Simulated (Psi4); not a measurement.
**AlH2Cl (SMILES [H][Al]([H])[Cl]): BP86/cc-pV(T+d)Z (sweep point 4)**

What is the vertical ionisation energy of AlH2Cl at BP86/cc-pV(T+d)Z (sweep point 4)? 

The results are computed with Psi4 1.11.

## Step 1: The structure to begin with

The species is AlH2Cl (4 atoms), meant as a singlet with charge 0. SMILES: `[H][Al]([H])[Cl]`. The shape comes from GFN2-xTB, which is rough for such elements, and wasn't checked as a minimum.

Bond lengths: Al1–Cl4 2.014 Å, Al1–H2 1.538 Å, Al1–H3 1.538 Å. Angles: H2–Al1–Cl4 121.9°, H3–Al1–Cl4 121.9°, H2–Al1–H3 116.1°.

## Step 2: A single-point energy at BP86/cc-pV(T+d)Z (sweep point 4)

The input, alclh2.in:

```
memory 1600 MB

molecule geom {
  0 1
  Al     0.049780     0.082930    -0.002200
  H      1.587020     0.109500     0.013310
  H     -0.651090     1.451440    -0.019500
  Cl    -0.985710    -1.643880     0.008400
  units angstrom
  symmetry c1
}

set puream true
set scf_type pk
set dft_radial_points 99
set dft_spherical_points 590

energy("bp86/cc-pV(T+d)Z")
print_variables()
```

On the command line:

```sh
$ psi4 -n 1 alclh2.in alclh2.out
```

alclh2.out:

```text
[...]
  Running in c1 symmetry.
[...]
  Nuclear repulsion =   73.011449274731433
[...]
  Multiplicity = 1
[...]
  Nalpha       = 16
  Nbeta        = 16
[...]
    Number of basis functions: 106
[...]
   @RKS iter   1:  -703.88267829839401   -1.83491e-01   3.89357e-03 DIIS/ADIIS
[...]
   @RKS iter   7:  -703.97009794413100   -2.85075e-07   7.18896e-07 DIIS
[...]
    Orbital Energies [Eh]
    ---------------------
    Doubly Occupied:
       1A   -100.754331     2A    -55.454408     3A     -9.190996
       4A     -7.010588     5A     -7.008353     6A     -7.006922
       7A     -3.957560     8A     -2.565635     9A     -2.558387
      10A     -2.555424    11A     -0.757666    12A     -0.405493
      13A     -0.327408    14A     -0.318180    15A     -0.315550
      16A     -0.267927
[...]
  @RKS Final Energy:  -703.97009794413100
   => Energetics <=
    Nuclear Repulsion Energy =             73.0114492747314330
    One-Electron Energy =               -1119.1603199700386995
    Two-Electron Energy =                 389.9125811904400507
    DFT Exchange-Correlation Energy =     -47.7338084392637256
    Empirical Dispersion Energy =           0.0000000000000000
    VV10 Nonlocal Energy =                  0.0000000000000000
    Total Energy =                       -703.9700979441309983
[...]
 Multipole Moments:
 ------------------------------------------------------------------------------------
     Multipole            Electronic (a.u.)      Nuclear  (a.u.)        Total (a.u.)
 ------------------------------------------------------------------------------------
 L = 1.  Multiply by 2.5417464519 to convert [e a0] to [Debye]
 Dipole X            :         -1.6544920            1.7497338            0.0952418
 Dipole Y            :         -2.7595874            2.9182085            0.1586211
 Dipole Z            :          0.0067986           -0.0115667           -0.0047681
 Magnitude           :                                                    0.1850794
[...]
```

Wall time 12 s (1 thread of Intel Xeon Platinum 8559C (Emerald Rapids), shared host); peak memory 0.8 GiB.

## Step 3: The doublet cation at the same level

The input, job.in:

```
memory 1600 mb

molecule {
  1 2
  Al     0.049780     0.082930    -0.002200
  H      1.587020     0.109500     0.013310
  H     -0.651090     1.451440    -0.019500
  Cl    -0.985710    -1.643880     0.008400
  units angstrom
  symmetry c1
}

set basis cc-pV(T+d)Z
set reference uks
set puream true
set scf_type pk
set dft_radial_points 99
set dft_spherical_points 590
set maxiter 150

e_tot, wfn = energy('bp86', return_wfn=True)
print_variables()
```

On the command line:

```sh
$ psi4 job.in job.out -n 1
```

job.out:

```text
[...]
  Running in c1 symmetry.
[...]
  Nuclear repulsion =   73.011449274731433
[...]
  Multiplicity = 2
[...]
  Nalpha       = 16
  Nbeta        = 15
[...]
    Number of basis functions: 106
[...]
   @UKS iter   1:  -703.49132733432248    2.07860e-01   3.00652e-03 DIIS/ADIIS
[...]
   @UKS iter  10:  -703.57961990996921   -3.73584e-08   5.48532e-07 DIIS
[...]
   @S^2 Observed:                7.552629881E-01
[...]
    Orbital Energies [Eh]
    ---------------------
    Alpha Occupied:
       1A   -101.023194     2A    -55.731295     3A     -9.456309
       4A     -7.278261     5A     -7.274487     6A     -7.271290
       7A     -4.232782     8A     -2.839420     9A     -2.833513
      10A     -2.832725    11A     -1.012862    12A     -0.671266
      13A     -0.591697    14A     -0.586748    15A     -0.553921
      16A     -0.550646
    Alpha Virtual:
      17A     -0.310173    18A     -0.252597    19A     -0.200272
      20A     -0.174026    21A     -0.119573    22A     -0.116689
      23A     -0.086928    24A     -0.072704    25A     -0.062488
[...]
  @UKS Final Energy:  -703.57961990996921
   => Energetics <=
    Nuclear Repulsion Energy =             73.0114492747314330
    One-Electron Energy =               -1110.6773211826709939
    Two-Electron Energy =                 381.5018307411287424
    DFT Exchange-Correlation Energy =     -47.4155787431582851
    Empirical Dispersion Energy =           0.0000000000000000
    VV10 Nonlocal Energy =                  0.0000000000000000
    Total Energy =                       -703.5796199099692103
[...]
 Multipole Moments:
 ------------------------------------------------------------------------------------
     Multipole            Electronic (a.u.)      Nuclear  (a.u.)        Total (a.u.)
 ------------------------------------------------------------------------------------
 L = 1.  Multiply by 2.5417464519 to convert [e a0] to [Debye]
 Dipole X            :         -0.8968576            1.7497338            0.8528762
 Dipole Y            :         -1.4956593            2.9182085            1.4225492
 Dipole Z            :          0.0012005           -0.0115667           -0.0103662
 Magnitude           :                                                    1.6586596
[...]
```

Run time: 17 s. Hardware: 1 thread of Intel Xeon Platinum 8559C (Emerald Rapids), shared host; peak memory 0.81 GiB.

## Step 4: Outcome

At BP86/cc-pV(T+d)Z (sweep point 4):

| quantity | value |
| --- | --- |
| singlet AlH2Cl: total energy | -703.97010 Eh |
| singlet AlH2Cl: dipole moment | 0.47 D |
| singlet AlH2Cl: HOMO energy | -7.29 eV |
| singlet AlH2Cl: LUMO energy | -2.31 eV |
| singlet AlH2Cl: HOMO–LUMO gap | 4.98 eV |
| doublet cation: total energy | -703.57962 Eh |
| doublet cation: HOMO energy (highest over α and β) | -14.96 eV |
| doublet cation: LUMO energy (lowest over α and β) | -13.96 eV |
| doublet cation: ⟨S²⟩ | 0.755 |
| vertical ionisation energy (to the doublet cation) | 10.625 eV |

**Reading.** The vertical ionisation energy comes to 10.63 eV (1025 kJ/mol). The negative HOMO energy of the first species, 7.29 eV, lies 3.33 eV below that difference.
